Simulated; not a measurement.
**Relaxing LiMg2**

Method: DFT PBE, scalar-relativistic, plane waves, PAW. Cutoff 420 eV, Γ-centred k mesh, Gaussian smearing, no spin polarisation in the final step.

The start puts LiMg2 on the anatase structure type (I4_1/amd, No. 141), with Li in place of Ti, Mg in place of O, at a guessed volume.

```xyz
6
Lattice="-2.3235 2.3235 5.8405 2.3235 -2.3235 5.8405 2.3235 2.3235 -5.8405" Properties=species:S:1:pos:R:3 pbc="T T T"
Li    0.0000    0.0000    0.0000
Li    0.0000    2.3235    2.9202
Mg    0.0000    0.0000    2.4133
Mg    0.0000    2.3235    5.3335
Mg    0.0000    2.3235    0.5070
Mg    0.0000    0.0000    9.2677
```

Cell and atoms relax at zero pressure; the relaxation can't lower the symmetry of the start. After a coarse first stage the cell is made exact in the group found at 0.06 Å.

Formation energies are uncorrected and refer to the elements' standard structures at the same level.

Q: Which crystal results?

A: It keeps I4_1/amd (No. 141), but not the shape of the type it started on. Conventional cell: a = 5.568 Å, c = 8.870 Å. Li has 6 Mg at 2.86 Å; Mg has 3 Li at 2.86 Å, 2 Mg at 2.94 Å, 1 Mg at 3.15 Å and 4 Mg at 3.56 Å.

```cif
data_structure
_symmetry_space_group_name_H-M 'I4_1/amd:1'
_symmetry_Int_Tables_number 141
_cell_length_a 5.5679
_cell_length_b 5.5679
_cell_length_c 8.8704
_cell_angle_alpha 90.000
_cell_angle_beta 90.000
_cell_angle_gamma 90.000
_cell_volume 274.99
loop_
_atom_site_label
_atom_site_type_symbol
_atom_site_symmetry_multiplicity
_atom_site_Wyckoff_symbol
_atom_site_fract_x
_atom_site_fract_y
_atom_site_fract_z
_atom_site_occupancy
Li1 Li 4 a 0.00000 0.00000 0.00000 1
Mg1 Mg 8 e 0.00000 0.00000 0.32219 1
```

Q: What are its volume, energy, density and gap?

A: The volume per atom is 22.92 Å³. The density is 1.34 g/cm³ and the energy over the elements is 0.17 eV/atom. The gap on the 10×10×10 mesh is 0 eV (a metal).

The final run used a 10×10×10 mesh on its 6-atom cell and 0.10 eV smearing. The k mesh leaves about 4 meV/atom of noise in metals. A structure relaxed within its symmetry needn't be a true minimum. The steps took about 2.9 core-minutes in all.